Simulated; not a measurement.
Results of Hartree–Fock (plane waves, PAW) for antifluorite Na2Se.

Input:

Input:
```yaml
crystal:
  lattice:
    - [0.0, 3.4116, 3.4116]
    - [3.4116, 0.0, 3.4116]
    - [3.4116, 3.4116, 0.0]
  atoms:
    - { symbol: Na, position: [0.25, 0.25, 0.25] }
    - { symbol: Na, position: [0.75, 0.75, 0.75] }
    - { symbol: Se, position: [0.0, 0.0, 0.0] }
basis:
  ecutwfc: 460
  ecutrho_ratio: 4
  xc_grid: 2
kpoints:
  mp_grid: { grid: [6, 6, 6] }
hamiltonian:
  xc: hf
  dispersion: none
  pseudopotentials: { kind: paw }
scf:
  occupations: { method: fermi_dirac, width: 0.01 }
  convergence: { dr2_threshold: 0.0000000003 }
output:
  forces: true
  stress: true
  eigenvalues: true
```

Task: How many irreducible k-points, plane waves at Γ does the program set up, and what pressure does the run end with?

Result: 16 irreducible k-points, 1807 plane waves at Γ; P = 1.33 GPa, so the cell is compressed on average and its volume would grow at this level.

Excerpt of the program's output:

```
WARN output.stress: scf.exx.energy_threshold = 1e-6 eV is looser than the 3e-8 eV advised for a stress under a hybrid functional (1e-8 eV for each atom of the …
Crystal: 3 atoms, lattice volume = 79.415 Å³
Basis set: ecut = 460 eV, 1807 PW (Γ), exchange–correlation on 72×72×72 points (8 copies of the dense FFT grid, shifted against one another)
Bands: 21, of which v1, the nominal top of the filled ones, is band 17 counted from 1 (16 counted from 0)
Symmetry: 48 space group operations
Space group: Fm-3m (ITA 225), of the structure as read, at distance tolerance 4.3e-5 Å
k-points: 16 of 216
Functional: x = pbe(κ = 0.804, μ = 0.2195149727645171), c = none, warm-up for x = 0 pbe(κ = 0.804, μ = 0.2195149727645171) + 1 exact, c = none
SCF iter   1: F=—  HF=-8378.550838 eV  |F-HF|=—  |Δ(HF+E_count)|=         —  Δρ=5.11e-3  dr2=1.38e-2
SCF iter   2: F=—  HF=-8378.536728 eV  |F-HF|=—  |Δ(HF+E_count)|=   1.41e-2  Δρ=1.20e-3  dr2=1.33e-3
  ...
Crystal: 3 atoms, lattice volume = 79.415 Å³
Initial density: handed on by an earlier stage of this run
Functional: x = 0 pbe(κ = 0.804, μ = 0.2195149727645171) + 1 exact, c = none
Crystal: 3 atoms, lattice volume = 79.415 Å³
Crystal: 3 atoms, lattice volume = 79.415 Å³
Crystal: 3 atoms, lattice volume = 79.415 Å³
SCF iter   3: F=—  HF=-8387.926151 eV  |F-HF|=—  |Δ(HF+E_count)|=   2.50e-9  Δρ=1.58e-6  dr2=1.29e-9
SCF iter   4: F=-8387.926151 eV  HF=-8387.926151 eV  |F-HF|=1.33e-10  |Δ(HF+E_count)|=  9.73e-10  Δρ=4.61e-7  dr2=6.68e-11
SCF 5 converged in 4 iterations: F = -8387.926151 eV  dr2 = 6.68e-11
Free energy (F): -8387.926151 eV
Internal energy: -8387.926151 eV  (E = F + TS)
E sigma→0 (E₀):  -8387.926151 eV
Fermi energy:    3.991799 eV
--- Forces (eV/Å), atoms counted from 1 ---
  atom   1  Na     0.00000000     0.00000000    -0.00000000
  atom   2  Na     0.00000000    -0.00000000    -0.00000000
  atom   3  Se     0.00000000    -0.00000000     0.00000000
--- Stress (GPa, compression-positive) ---
        1.330120       0.000000       0.000000
        0.000000       1.330120      -0.000000
       -0.000000       0.000000       1.330120
  P = ⅓ Tr σ = 1.3301 GPa (13.301 kbar)
```

The PAW data were made under PBE.

Note: cell and atoms aren't relaxed at this level (pressure 1.3 GPa).

Cost on a shared machine: around 120 core-seconds (rough).
